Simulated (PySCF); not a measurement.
Dipole moment and polarisability across levels of theory

Species: 3-dimethylamino-1-propyne, C₅H₉N.
InChI=1S/C5H9N/c1-4-5-6(2)3/h1H,5H2,2-3H3

PySCF, dipoles from the SCF density, polarisabilities from static response with core orbitals frozen. One conformer (not necessarily the lowest) at the PBE0-D3(BJ)/def2-SVP geometry, without solvent, vibrations or thermal averaging.

Compare the levels for these properties.

```tsv
level	μ (D)	α (Å³)	anisotropy (Å³)
CAM-B3LYP/def2-SVPD	0.896	10.30	4.26
wB97X-D/def2-SVPD	0.908	10.33	4.23
LC-wPBE/def2-SVPD	0.948	9.98	4.11
PBE0/6-31G*	0.803	8.36	4.87
PBE0/6-31+G*	0.874	9.76	4.55
PBE0/def2-SVP	0.831	8.80	4.80
PBE0/aug-cc-pVDZ	0.869	10.77	4.42
PBE0/def2-TZVP	0.851	10.05	4.66
```

The anisotropy is √(½[(α1 − α2)² + (α2 − α3)² + (α3 − α1)²]). The dipole runs from 0.80 D (PBE0/6-31G*) to 0.95 D (LC-wPBE/def2-SVPD). No reference polarisability is at hand; against PBE0 in the largest diffuse basis at hand (aug-cc-pVDZ) the other PBE0 rows deviate by 6-31G* -22%, 6-31+G* -9%, def2-SVP -18%, def2-TZVP -7%. With PBE0 the polarisability is 9.07 Å³ without diffuse functions (mean of 6-31G*, def2-SVP and def2-TZVP) and 10.26 Å³ with them (mean of 6-31+G* and aug-cc-pVDZ).

Time and hardware: 8 timed runs behind this (inputs of 15 atoms) took 10 to 71 s of wall time each (median 33 s), on one thread (processor not recorded). For example: TDDFT PBE0/6-31G*, 10 s; TDDFT PBE0/def2-SVP, 14 s; TDDFT PBE0/aug-cc-pVDZ, 31 s; TDDFT PBE0/def2-TZVP, 35 s; TDDFT CAM-B3LYP/def2-SVPD, 62 s; TDDFT LC-wPBE/def2-SVPD, 71 s. This isn't a like-for-like benchmark.
